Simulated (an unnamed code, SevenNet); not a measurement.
Elastic constant C12 (GPa) of 26 elemental metals, computed with the machine-learned potential SevenNet-0 (trained on PBE and PBE+U data) and with r²SCAN (PAW; the unnamed code). The set holds measured phases with no doubt noted on the run or the magnetic state but for the caveats below. 3 more of the class have both values but aren't in it, for one of these reasons: built or high-temperature cells, doubts on the run or the magnetic state, unlike cells, values of zero, layered or molecular crystals. Solids without a value at one level (not run, failed, or a magnetic order lost), or held back for tests, aren't counted.

All rows, in order of the shift (worked out from unrounded values):

```json
[
 {"solid": "hcp Be", "SevenNet-0": "104", "r²SCAN": "18.6", "shift (%)": "-82"},
 {"solid": "hcp Zn", "SevenNet-0": "86.5", "r²SCAN": "45.0", "shift (%)": "-48"},
 {"solid": "hcp Os", "SevenNet-0": "374", "r²SCAN": "237", "shift (%)": "-37"},
 {"solid": "bcc Li", "SevenNet-0": "16.7", "r²SCAN": "12.2", "shift (%)": "-27"},
 {"solid": "double-hcp La", "SevenNet-0": "22.2", "r²SCAN": "16.5", "shift (%)": "-25"},
 {"solid": "hcp Zr", "SevenNet-0": "83.9", "r²SCAN": "65.1", "shift (%)": "-22"},
 {"solid": "hcp Re", "SevenNet-0": "337", "r²SCAN": "292", "shift (%)": "-13.3"},
 {"solid": "fcc Ir", "SevenNet-0": "287", "r²SCAN": "249", "shift (%)": "-13.2"},
 {"solid": "fcc Rh", "SevenNet-0": "228", "r²SCAN": "199", "shift (%)": "-12.6"},
 {"solid": "hcp Cd", "SevenNet-0": "47.1", "r²SCAN": "41.3", "shift (%)": "-12.3"},
 {"solid": "hcp Y", "SevenNet-0": "33.1", "r²SCAN": "29.1", "shift (%)": "-11.9"},
 {"solid": "hcp Ti", "SevenNet-0": "101", "r²SCAN": "89.1", "shift (%)": "-11.8"},
 {"solid": "hcp Mg", "SevenNet-0": "29.4", "r²SCAN": "26.0", "shift (%)": "-11.7"},
 {"solid": "hcp Tc", "SevenNet-0": "271", "r²SCAN": "242", "shift (%)": "-10.7"},
 {"solid": "hcp Sc", "SevenNet-0": "43.5", "r²SCAN": "42.9", "shift (%)": "-1.4"},
 {"solid": "fcc Pt", "SevenNet-0": "237", "r²SCAN": "242", "shift (%)": "+2.3"},
 {"solid": "fcc Sr", "SevenNet-0": "9.88", "r²SCAN": "10.2", "shift (%)": "+2.9"},
 {"solid": "fcc Al", "SevenNet-0": "67.4", "r²SCAN": "73.3", "shift (%)": "+8.7"},
 {"solid": "fcc Ag", "SevenNet-0": "84.3", "r²SCAN": "92.7", "shift (%)": "+9.9"},
 {"solid": "bcc Na", "SevenNet-0": "6.41", "r²SCAN": "7.10", "shift (%)": "+10.7"},
 {"solid": "fcc Au", "SevenNet-0": "130", "r²SCAN": "144", "shift (%)": "+11.0"},
 {"solid": "fcc Cu", "SevenNet-0": "126", "r²SCAN": "143", "shift (%)": "+13.4"},
 {"solid": "fcc Pd", "SevenNet-0": "150", "r²SCAN": "170", "shift (%)": "+13.8"},
 {"solid": "fcc Ca", "SevenNet-0": "13.1", "r²SCAN": "15.5", "shift (%)": "+18.1"},
 {"solid": "fcc Pb", "SevenNet-0": "33.2", "r²SCAN": "40.9", "shift (%)": "+23"},
 {"solid": "bcc K", "SevenNet-0": "2.01", "r²SCAN": "3.21", "shift (%)": "+59"}
]
```

The shift from SevenNet-0 to r²SCAN has a median of -11.2 %, and eight in ten lie between -32 % and +16.0 %; r²SCAN is the larger in 11 of 26. Each level is at its own cell, so the shift holds the change of volume too.

The unnamed code's runs of these crystals have no spin polarisation. A magnetic state wasn't tried for fcc Pd, hcp Sc, fcc Pt, hcp Ti, hcp Y, fcc Rh with meta-GGA or hybrid levels, which favour moments.

Spin–orbit coupling is left out, also for the solids with elements from indium on (fcc Pt, hcp Os, double-hcp La, fcc Ir, hcp Re, fcc Pb, fcc Au); its size isn't shown.

Each level is taken at its own relaxed cell. The unnamed code's density-functional and Hartree–Fock values are scalar-relativistic unless marked +SOC, with PAW data made under PBE.
